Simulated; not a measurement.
in.yaml

```yaml
crystal:
  periodic: [false, false, false]
  atoms:
    - {symbol: O, position_ang: [0.000000, 0.000000, 0.000000]}
    - {symbol: Na, position_ang: [0.000000, 0.000000, 3.122000]}
basis:
  gaussian: {orbitals: cc-pVDZ}
total_charge: 1
magnetization: {spin_polarized: false, initial_magnetization: 2}
correlation: {method: sc_nevpt2, electrons: all, active_space: {window: {electrons: 4, orbitals: 3}}}
output: {forces: true}
```

```sh
$ dft run in.yaml --threads 1 --pin off --events-out ev --progress --plain --max-ram 2393MiB
```

Log:

```
294 factors; integrals over basis functions are off by at most 8.0e-4 eV
mean field evaluation 1: about -6433.4116 eV, gradient 2.3e1 eV
mean field evaluation 2: about -6433.4120 eV, gradient 2.3e1 eV
mean field evaluation 4: about -6434.5984 eV, gradient 1.5e0 eV
mean field evaluation 8: about -6434.6105 eV, gradient 3.6e-4 eV
mean field evaluation 16: about -6434.3896 eV, gradient 7.5e-5 eV
mean field evaluation 32: about -6434.5683 eV, gradient 4.2e-1 eV
mean field -6434.61046948 eV, -236.4675732178 hartree, gradient 1.5e-6 eV, S^2 2.000000; 7 other end points of the search recorded, 0 dependent functions left out
reference -6434.61046948 eV, -236.4675732178 hartree; 10, 8 occupied and 22, 24 virtual orbitals, 294 factors
state -6434.61046948 eV, -236.4675732178 hartree
state -6434.61046948 eV, -236.4675732178 hartree; corrected -6437.52924267 eV, -236.5748361542 hartree
WARN: 1 active orbitals are nearly empty or full. The corrections depend on them more than the energy does, and are more stable in an active space without them
the calculation of the forces begins
Error: an active orbital is full or empty, and SC-NEVPT2 has no forces then: leave it out of the active space
```

The run gave no result to rely on (stopped by an error).

Ran on 1 thread of Intel Xeon, shared host: 0.42 s wall, 0.14 GiB peak host memory.
